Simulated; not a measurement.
Species: BF (charge 0, singlet). 
Coordinates optimised at B3LYP-D3(BJ)/def2-TZVP:
```xyz
2

B      0.0000     0.0000    -0.8132
F      0.0000     0.0000     0.4518
```
Charge 0, spin multiplicity 1.

Atomisation energy built up term by term with the program (kcal/mol; UHF references for open shells; valence terms freeze the core; atomic spin-orbit terms are left out). CBS marks a two-point X^-3 extrapolation of the correlation energy; Hartree-Fock from the larger set (for Q and 5 zeta extrapolated as (X+1)exp(-9√X)).

| term | basis | kcal/mol |
|---|---|---|
| Hartree-Fock | CBS(cc-pVQZ,cc-pV5Z) | 137.55 |
| CCSD correlation | CBS(cc-pVQZ,cc-pV5Z) | 40.14 |
| (T) | CBS(cc-pVQZ,cc-pV5Z) | 4.09 |
| CCSDT - CCSD(T) | cc-pVDZ | -0.02 |
| (Q) | cc-pVDZ | 0.30 |
| core correlation | cc-pwCVTZ | 0.64 |
| scalar relativity (X2C) | cc-pVTZ-DK against cc-pVTZ | -0.16 |
| sum: De |  | 182.5 |

(T) makes 2.3 % of the CCSD(T) atomisation energy; under 5 % is typical of single-reference molecules.
